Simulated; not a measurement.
Born–Oppenheimer molecular dynamics of C2H7B (10 atoms, charge 0, multiplicity 1). It starts from a rough guess of a transition structure, not a stationary point.

Method: UHF/def2-SVP.

* ensemble: NVE (velocity Verlet)
* time step: 0.5 fs
* steps asked: 150
* starting velocities drawn for: 100 K
* seed: 379850

Frames 2.5 fs apart, positions in Å, forces in eV/Å.

Velocities at 0.0 fs (Å/ps):

```
B -6.58 0.89 -1.63
C 0.51 -1.22 -0.77
C 4.75 1.30 1.21
H -7.58 -7.60 -1.79
H 17.96 -4.13 1.24
H 15.04 5.11 -2.85
H 0.16 -0.85 6.11
H -8.20 4.59 12.45
H -3.55 -5.12 3.95
H -5.96 -2.50 -6.82
```

```xyz
10
Properties=species:S:1:pos:R:3:forces:R:3 time_fs=0.0 energy_less_start_eV=0.000 T=100
B -0.727 -0.041 -0.530 0.93 1.14 1.48
C 0.705 0.999 0.013 -1.02 1.14 -0.60
C -0.671 -1.187 0.359 -1.17 -0.43 0.43
H 0.384 -0.369 -0.074 1.04 -1.99 -0.05
H -1.162 0.117 -1.594 -0.15 0.10 -0.83
H 0.376 2.019 -0.183 -0.13 0.04 -0.06
H 0.938 0.940 1.073 0.02 -0.16 0.10
H 1.610 0.857 -0.576 0.09 -0.06 -0.05
H -0.273 -1.213 1.365 0.27 0.34 -0.01
H -1.179 -2.122 0.146 0.11 -0.13 -0.40
10
Properties=species:S:1:pos:R:3:forces:R:3 time_fs=2.5 energy_less_start_eV=-0.176 T=271
B -0.740 -0.036 -0.529 2.05 1.69 1.58
C 0.703 1.000 0.010 -1.89 1.49 0.16
C -0.663 -1.185 0.363 -1.22 -0.84 0.18
H 0.392 -0.451 -0.081 0.26 -2.55 -0.16
H -1.124 0.110 -1.619 -0.30 -0.02 -0.68
H 0.409 2.033 -0.191 -0.10 0.03 0.07
H 0.937 0.934 1.085 -0.16 -0.12 -0.40
H 1.601 0.863 -0.553 0.69 -0.36 -0.53
H -0.274 -1.216 1.375 0.08 0.35 -0.04
H -1.186 -2.126 0.119 0.59 0.33 -0.19
10
Properties=species:S:1:pos:R:3:forces:R:3 time_fs=5.0 energy_less_start_eV=-0.999 T=1067
B -0.741 -0.020 -0.521 3.25 2.72 0.35
C 0.692 1.007 0.008 -1.86 1.22 -0.81
C -0.660 -1.188 0.368 0.24 -0.46 -0.01
H 0.413 -0.687 -0.096 -1.12 -3.21 -0.11
H -1.103 0.100 -1.678 -0.15 -0.24 0.68
H 0.437 2.049 -0.195 0.09 0.23 0.19
H 0.927 0.920 1.078 -0.22 -0.11 -0.24
H 1.625 0.849 -0.556 -0.39 -0.34 -0.05
H -0.272 -1.197 1.383 -0.38 0.26 0.06
H -1.160 -2.115 0.080 0.53 -0.06 -0.06
10
Properties=species:S:1:pos:R:3:forces:R:3 time_fs=7.5 energy_less_start_eV=-2.275 T=2295
B -0.725 0.010 -0.510 3.75 2.53 -0.44
C 0.671 1.020 0.001 -1.59 0.30 -1.58
C -0.656 -1.192 0.373 1.01 -0.88 -0.39
H 0.377 -1.101 -0.117 -0.62 -1.34 -0.06
H -1.092 0.079 -1.701 -0.17 -0.05 1.28
H 0.470 2.078 -0.188 0.10 0.16 0.17
H 0.905 0.899 1.057 -0.15 -0.07 0.16
H 1.627 0.816 -0.564 -1.16 -0.18 0.27
H -0.292 -1.164 1.395 -0.70 0.08 0.25
H -1.107 -2.107 0.039 -0.46 -0.54 0.34
10
Properties=species:S:1:pos:R:3:forces:R:3 time_fs=10.0 energy_less_start_eV=-2.715 T=2722
B -0.688 0.053 -0.501 3.64 0.90 -0.19
C 0.642 1.035 -0.013 -1.69 0.19 -0.67
C -0.647 -1.202 0.375 1.57 -2.18 -1.38
H 0.304 -1.593 -0.139 -0.08 1.29 0.59
H -1.092 0.055 -1.654 -0.34 0.34 0.67
H 0.508 2.114 -0.171 0.00 -0.15 0.04
H 0.874 0.875 1.043 -0.14 0.05 0.03
H 1.566 0.772 -0.558 -0.54 -0.18 -0.14
H -0.352 -1.127 1.419 -0.52 -0.22 0.05
H -1.084 -2.128 0.021 -1.90 -0.05 1.01
10
Properties=species:S:1:pos:R:3:forces:R:3 time_fs=12.5 energy_less_start_eV=-2.387 T=2408
B -0.631 0.101 -0.492 2.59 -1.19 0.46
C 0.606 1.052 -0.029 -1.47 0.72 0.86
C -0.630 -1.223 0.371 1.78 -3.76 -1.90
H 0.222 -2.010 -0.126 -0.46 3.27 1.38
H -1.112 0.051 -1.569 -0.59 0.63 -0.41
H 0.546 2.143 -0.152 -0.12 -0.30 -0.19
H 0.834 0.854 1.030 -0.09 0.19 -0.25
H 1.476 0.716 -0.563 0.48 -0.30 -0.66
H -0.442 -1.103 1.446 -0.09 -0.54 -0.36
H -1.168 -2.146 0.059 -2.02 1.28 1.08
10
Properties=species:S:1:pos:R:3:forces:R:3 time_fs=15.0 energy_less_start_eV=-2.434 T=2452
B -0.560 0.143 -0.482 -0.20 -3.34 -0.22
C 0.562 1.071 -0.043 0.91 0.95 1.26
C -0.605 -1.262 0.358 0.32 -4.19 -1.13
H 0.115 -2.239 -0.034 -0.32 3.75 1.23
H -1.166 0.084 -1.502 -0.33 0.80 -0.35
H 0.577 2.156 -0.145 -0.25 -0.07 -0.46
H 0.789 0.843 1.004 0.14 0.22 -0.04
H 1.406 0.645 -0.601 0.10 0.14 -0.17
H -0.536 -1.109 1.452 0.38 -0.49 -0.52
H -1.366 -2.090 0.159 -0.74 2.23 0.42
10
Properties=species:S:1:pos:R:3:forces:R:3 time_fs=17.5 energy_less_start_eV=-2.651 T=2656
B -0.491 0.166 -0.474 -3.63 -5.25 -1.60
C 0.523 1.096 -0.050 3.48 1.43 1.35
C -0.579 -1.321 0.339 -3.05 -1.19 0.46
H -0.008 -2.256 0.126 0.82 1.37 -0.04
H -1.236 0.164 -1.454 0.44 0.66 0.38
H 0.593 2.166 -0.165 -0.33 0.25 -0.60
H 0.754 0.845 0.977 0.47 0.22 0.40
H 1.342 0.583 -0.649 -0.39 0.68 0.44
H -0.608 -1.143 1.429 0.89 -0.05 -0.19
H -1.604 -1.907 0.282 1.31 1.89 -0.60
10
Properties=species:S:1:pos:R:3:forces:R:3 time_fs=20.0 energy_less_start_eV=-1.852 T=1893
B -0.442 0.160 -0.474 -4.96 -5.45 -1.70
C 0.501 1.128 -0.050 3.82 1.60 1.78
C -0.570 -1.383 0.322 -7.15 6.53 1.51
H -0.068 -2.222 0.281 3.10 -4.61 -1.29
H -1.282 0.281 -1.386 0.82 0.11 0.44
H 0.589 2.188 -0.219 -0.39 0.18 -0.47
H 0.745 0.862 0.971 0.64 0.41 0.32
H 1.260 0.558 -0.675 0.14 0.68 0.36
H -0.628 -1.179 1.396 1.15 0.53 0.41
H -1.766 -1.619 0.370 2.83 0.01 -1.36
10
Properties=species:S:1:pos:R:3:forces:R:3 time_fs=22.5 energy_less_start_eV=-1.775 T=1812
B -0.418 0.126 -0.482 -3.54 -3.22 -0.21
C 0.497 1.167 -0.041 2.12 0.38 1.69
C -0.591 -1.419 0.313 -2.13 2.93 1.49
H 0.008 -2.380 0.366 -1.38 0.96 -1.42
H -1.282 0.404 -1.296 0.45 -0.52 -0.30
H 0.562 2.220 -0.299 -0.43 -0.18 -0.10
H 0.774 0.903 0.983 0.62 0.69 -0.09
H 1.188 0.573 -0.681 1.07 0.38 -0.12
H -0.581 -1.186 1.385 1.17 0.62 0.36
H -1.771 -1.331 0.381 2.04 -2.04 -1.31
10
Properties=species:S:1:pos:R:3:forces:R:3 time_fs=25.0 energy_less_start_eV=-1.286 T=1343
B -0.414 0.073 -0.492 -1.15 -0.57 1.29
C 0.504 1.208 -0.024 0.73 -1.52 0.39
C -0.623 -1.438 0.311 3.08 1.74 1.87
H 0.022 -2.509 0.367 -2.95 2.96 -1.45
H -1.258 0.497 -1.224 -0.14 -0.91 -1.01
H 0.509 2.241 -0.385 -0.42 -0.40 0.35
H 0.840 0.985 0.992 0.50 0.77 -0.17
H 1.176 0.613 -0.692 1.13 0.44 -0.09
H -0.466 -1.158 1.389 0.59 0.11 -0.67
H -1.667 -1.158 0.318 -1.36 -2.62 -0.53
10
Properties=species:S:1:pos:R:3:forces:R:3 time_fs=27.5 energy_less_start_eV=-1.711 T=1751
B -0.417 0.017 -0.495 0.16 1.37 1.75
C 0.515 1.241 -0.006 0.44 -2.98 -1.21
C -0.641 -1.448 0.319 4.26 2.62 1.22
H -0.129 -2.474 0.283 -1.83 1.48 -1.16
H -1.238 0.537 -1.208 -0.11 -1.21 -0.97
H 0.431 2.240 -0.451 -0.35 -0.32 0.65
H 0.935 1.112 0.991 0.20 0.62 -0.09
H 1.228 0.680 -0.706 0.44 0.74 0.41
H -0.319 -1.124 1.357 -0.51 -0.32 -0.95
H -1.636 -1.135 0.223 -2.71 -1.99 0.36
```

Of the whole run (75 fs, mean temperature of the second half 2025 K): The conserved energy stayed within 1.1 meV per atom of its start (net change -0.31 meV per atom), so the integration is sound. The system heated up, since it started high on the potential surface and ran downhill. A run of 0.075 ps of so small a system gives no equilibrium averages. The orbitals stay closed-shell, which can raise the energy where a bond breaks towards radicals; this wasn't checked here.

The run took 4.9 min on 1 thread of Arm Neoverse N1 (shared host), peak memory 0.14 GiB.
